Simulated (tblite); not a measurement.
Problem. Write Cartesian coordinates for `CO[C@H](C)C#P` as optimised with GFN2-xTB.

Solution. 
```xyz
13
C4H7OP angstrom
C      1.8567   -0.5562    0.1429
O      0.5606   -0.7428   -0.3595
C     -0.4140    0.1118    0.2225
C     -1.7856   -0.3515   -0.2733
C     -0.1990    1.5065   -0.1289
P      0.0649    2.9732   -0.5618
H      1.8940   -0.7391    1.2254
H      2.4899   -1.2787   -0.3680
H      2.2266    0.4572   -0.0554
H     -0.3678    0.0165    1.3261
H     -2.5680    0.2636    0.1633
H     -1.9391   -1.3902    0.0053
H     -1.8235   -0.2697   -1.3563
```

Orientation and origin are arbitrary. Atoms count from 1 in this order. The 2 C–C bonds span 1.454 Å (C3–C5, drawn single) to 1.530 Å (C3–C4, drawn single), a spread of 0.076 Å. Of the pairs four or more bonds apart, C5···H9 is among the closest relative to their van der Waals radii: 2.64 Å, 91 % of the sum of Bondi's values.

Bonds between heavy atoms (Å): C1–O2 1.403, O2–C3 1.421, C3–C4 1.530, C3–C5 1.454, C5≡P6 1.552.

Structure optimised with GFN2-xTB, isolated species.

Point group: C1 (no symmetry element, even within 0.4 Å). Its GFN2-xTB frequencies are all real (lowest 86 cm⁻¹). The numbers are those of one conformer (C1–O2–C3–C4 -172°).

Hardware: one thread of an Arm Neoverse V2, shared host. Cost: 0.44 s wall. This is the geometry optimisation.

All values are computed, not measured.
